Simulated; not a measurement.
We consider solid ammonia, described by r²SCAN+rVV10 (PAW).

Run with plane-wave cutoff 560 eV, 8×8×8 k mesh, Fermi–Dirac smearing 0.01 eV, scalar-relativistic PAW data made under PBE.

Shape and atoms are relaxed at each volume.

The direct gap at Γ against volume; x = 100 ln(V/7.314 Å³). One gap is withheld.

| V (Å³/atom) | x | gap (eV) |
|---|---|---|
| 7.021 | -4.09 | ? |
| 7.167 | -2.03 | 5.110 |
| 7.314 | 0.00 | 5.053 |
| 7.460 | 1.98 | 5.000 |
| 7.606 | 3.91 | 4.950 |

**Question.** Fit a straight line to the rows shown, give the volume deformation potential and predict the withheld gap.

**Answer.** Means of the 4 rows: x̄ = 0.965, ȳ = 5.0282 eV. Σ(x − x̄)(y − ȳ) = -0.5278 and Σ(x − x̄)² = 19.605, so the slope is -0.0269 eV per unit of x, and dE_g/d ln V = -2.7 eV. At x = -4.09: 5.0282 + (-0.0269) × (-4.09 − (0.965)) = 5.164 eV. The run gives 5.171 eV, 0.007 eV above the line, as the curve bends the same way over all rows.

Note: the bulk modulus comes from volumes at which shape and atoms were relaxed.
